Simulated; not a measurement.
Cost and result for the atomization energy of C₂H₅F₂N (`CC(N)(F)F`) (10 atoms, 9 bonds).

```json
{"atom": "C1", "x (Å)": "0.190", "y (Å)": "-0.773", "z (Å)": "0.845"}
{"atom": "C2", "x (Å)": "0.295", "y (Å)": "0.096", "z (Å)": "-0.378"}
{"atom": "N3", "x (Å)": "-0.919", "y (Å)": "0.698", "z (Å)": "-0.750"}
{"atom": "F4", "x (Å)": "1.294", "y (Å)": "1.032", "z (Å)": "-0.163"}
{"atom": "F5", "x (Å)": "0.742", "y (Å)": "-0.631", "z (Å)": "-1.437"}
{"atom": "H6", "x (Å)": "-0.532", "y (Å)": "-1.568", "z (Å)": "0.666"}
{"atom": "H7", "x (Å)": "-0.130", "y (Å)": "-0.178", "z (Å)": "1.702"}
{"atom": "H8", "x (Å)": "1.167", "y (Å)": "-1.203", "z (Å)": "1.060"}
{"atom": "H9", "x (Å)": "-0.790", "y (Å)": "1.297", "z (Å)": "-1.556"}
{"atom": "H10", "x (Å)": "-1.316", "y (Å)": "1.230", "z (Å)": "0.011"}
```

The species carries charge 0 and has multiplicity 1. The geometry is a stationary point of PBE0-D4/def2-TZVP. It is one conformer, not always the lowest. Program: an electronic-structure code. All runs use 4 threads of an Intel Xeon 6975P-C on a shared host. Times are those of one run each, without the atoms' runs, and a repeat can differ threefold. Electronic energies, without spin–orbit coupling; frozen cores. CCSD(T)/CBS adds CCSD(T) − MP2 in def2-TZVPP to the MP2 limit, and its time is that of the two runs behind it. T1 = 0.011.

CCSD(T)/CBS is a level of theory with its own doubt, some kJ/mol a heavy atom from the limit and from the frozen cores, so smaller differences don't rank the functionals.

```json
{"level": "LDA (SPW92)/def2-TZVPP", "functions": "225", "wall time": "0.55 s"}
{"level": "BLYP-D4/def2-TZVPP", "functions": "225", "wall time": "0.8 s"}
{"level": "PBE-D4/def2-TZVPP (with forces)", "functions": "225", "wall time": "0.95 s"}
{"level": "CAM-B3LYP-D4/def2-TZVPP", "functions": "225", "wall time": "1.2 s"}
{"level": "r2SCAN-D4/def2-TZVPP (with forces)", "functions": "225", "wall time": "1.5 s"}
{"level": "r2SCANh-D4/def2-TZVPP", "functions": "225", "wall time": "1.6 s"}
{"level": "B2PLYP/def2-TZVPP", "functions": "225", "wall time": "1.9 s"}
{"level": "PBE-QIDH/def2-TZVPP", "functions": "225", "wall time": "2 s"}
{"level": "CCSD(T)/def2-SVP", "functions": "95", "wall time": "2.1 s"}
{"level": "ωB97M-V/def2-TZVPP (with forces)", "functions": "225", "wall time": "3.3 s"}
{"level": "MP2/def2-QZVPP", "functions": "435", "wall time": "9 s"}
{"level": "CCSD(T)/def2-TZVPP", "functions": "225", "wall time": "25 s"}
{"level": "CCSD(T)/CBS(def2)", "functions": "–", "wall time": "34 s"}
```

Task: What atomization energy does each give, and how far from CCSD(T)/CBS? (An estimate is asked.)

Result: The calculation gave: 
```
                             level  atomization (kJ/mol)  difference from CCSD(T)/CBS  per bond
            LDA (SPW92)/def2-TZVPP                4504.8                        665.8      74.0
                BLYP-D4/def2-TZVPP                3854.6                         15.6       1.7
   PBE-D4/def2-TZVPP (with forces)                3960.3                        121.3      13.5
           CAM-B3LYP-D4/def2-TZVPP                3874.1                         35.1       3.9
r2SCAN-D4/def2-TZVPP (with forces)                3846.9                          7.9       0.9
             r2SCANh-D4/def2-TZVPP                3814.3                        -24.7      -2.7
                 B2PLYP/def2-TZVPP                3802.8                        -36.2      -4.0
               PBE-QIDH/def2-TZVPP                3811.7                        -27.3      -3.0
                  CCSD(T)/def2-SVP                3643.7                       -195.3     -21.7
  ωB97M-V/def2-TZVPP (with forces)                3860.1                         21.1       2.3
                    MP2/def2-QZVPP                3880.2                         41.2       4.6
                CCSD(T)/def2-TZVPP                3733.6                       -105.4     -11.7
                 CCSD(T)/CBS(def2)                3839.0                          0.0       0.0
```

In def2-TZVPP, CCSD(T) changes the Hartree–Fock value by +1038.9 kJ/mol (the triples alone add +62.2 kJ/mol) and MP2 changes it by +1123.4 kJ/mol; breaking electron pairs costs correlation energy, which Hartree–Fock lacks. The D4 term adds +23.0 kJ/mol with B3LYP and +11.9 kJ/mol with PBE0; it sums over pairs of atoms, weighted by their polarisabilities, and B3LYP, whose exchange is more repulsive, gets the larger term. At CCSD(T), def2-SVP lies −195.3 kJ/mol from the extrapolated value and def2-TZVPP −105.4 kJ/mol: correlation converges slowly with the basis, and small sets miss more of it in the bonded molecule than in its fragments.

B3LYP here is the variant with VWN-RPA as its local correlation; programs differ in this.
